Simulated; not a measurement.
Input file for the program: U-CCSD(T)/cc-pVTZ on CH4O (SMILES CO), a point of a bond scan (R = 2.841 Å).

Input:
```yaml
crystal:
  periodic: [false, false, false]
  atoms:
    - {symbol: C, position_ang: [-0.62975669, 0.15473928, 0.15036511]}
    - {symbol: O, position_ang: [1.98743525, -0.65005038, -0.60878919]}
    - {symbol: H, position_ang: [-0.79856416, 0.05001788, 1.22795987]}
    - {symbol: H, position_ang: [-1.32460837, -0.50222009, -0.37088788]}
    - {symbol: H, position_ang: [-0.84623247, 1.18809559, -0.14286853]}
    - {symbol: H, position_ang: [2.62582687, -0.08547950, -0.16227489]}
basis:
  gaussian:
    orbitals: cc-pVTZ
correlation: {method: ccsd_t, electrons: outside_noble_gas}
scf: {omitted_lower_state_checks: [cluster_reference]}
magnetization: {spin_polarized: true, initial_magnetization: 0}
```

The log:

```
WARN dft: RAYON_NUM_THREADS=2 ignored (pool sized by the plan → 2); use --threads N
Functional definition: HF
these checks for a lower state are left out or cut short: cluster_reference
integrals: 0.27 GiB planned
654 factors; integrals over basis functions are off by at most 1.1e-3 eV
mean field: 0.23 GiB planned
mean field evaluation 1: about -3119.3394 eV, gradient 3.5e1 eV
mean field evaluation 2: about -3119.3387 eV, gradient 3.5e1 eV
mean field evaluation 4: about -3124.9396 eV, gradient 5.3e0 eV
mean field evaluation 8: about -3125.2040 eV, gradient 1.4e-1 eV
mean field evaluation 16: about -3125.2022 eV, gradient 1.3e-3 eV
mean field evaluation 32: about -3128.7994 eV, gradient 3.1e0 eV
mean field evaluation 64: about -3128.8887 eV, gradient 1.1e-6 eV
mean field evaluation 96: about -3128.7389 eV, gradient 1.3e-6 eV
mean field evaluation 128: about -3128.7389 eV, gradient 2.4e-6 eV
mean field evaluation 160: about -3119.3394 eV, gradient 3.5e1 eV
mean field -3128.88869177 eV, -114.9845385855 hartree, gradient 7.1e-7 eV, S^2 0.988225; 15 other end points of the search recorded, 0 dependent functions left out
2 core orbitals not correlated
reference -3128.88869177 eV, -114.9845385855 hartree; 7, 7 occupied and 107, 107 virtual orbitals, 654 factors
second order -9.80874699 eV of doubles, -0.00000000 eV of singles
coupled cluster: 0.69 GiB planned
cycle   1  -10.45068009 eV  change   -6.4e-1 eV  update   5.6e-2
cycle   2  -10.70911489 eV  change   -2.6e-1 eV  update   2.0e-2
cycle   3  -10.74515762 eV  change   -3.6e-2 eV  update   1.2e-2
cycle   4  -10.74704101 eV  change   -1.9e-3 eV  update   6.8e-3
cycle   5  -10.74991800 eV  change   -2.9e-3 eV  update   4.9e-3
cycle   6  -10.75276963 eV  change   -2.9e-3 eV  update   3.1e-3
cycle   7  -10.75432799 eV  change   -1.6e-3 eV  update   2.1e-3
cycle   8  -10.75543520 eV  change   -1.1e-3 eV  update   1.3e-3
cycle   9  -10.75598411 eV  change   -5.5e-4 eV  update   8.3e-4
cycle  10  -10.75632156 eV  change   -3.4e-4 eV  update   4.1e-4
cycle  11  -10.75647538 eV  change   -1.5e-4 eV  update   1.8e-4
cycle  12  -10.75643194 eV  change    4.3e-5 eV  update   9.3e-5
cycle  13  -10.75643280 eV  change   -8.5e-7 eV  update   5.2e-5
cycle  14  -10.75641870 eV  change    1.4e-5 eV  update   2.9e-5
cycle  15  -10.75641189 eV  change    6.8e-6 eV  update   1.6e-5
coupled cluster: 0.70 GiB planned
perturbative correction -0.29067911 eV, -0.0106822604 hartree
WARN: the results are in doubt because among natural orbitals the method converges to other amplitudes
Total energy: -3139.93578277 eV, -115.3905116920 hartree
In doubt: among natural orbitals the method converges to other amplitudes
Checks for a lower state left out: cluster_reference
```

Self-consistency was reached. Its determinant has ⟨S²⟩ = 0.99, a mixture of spin states.

Warnings raised: other amplitudes.

Cost: around 18 core-seconds (rough).
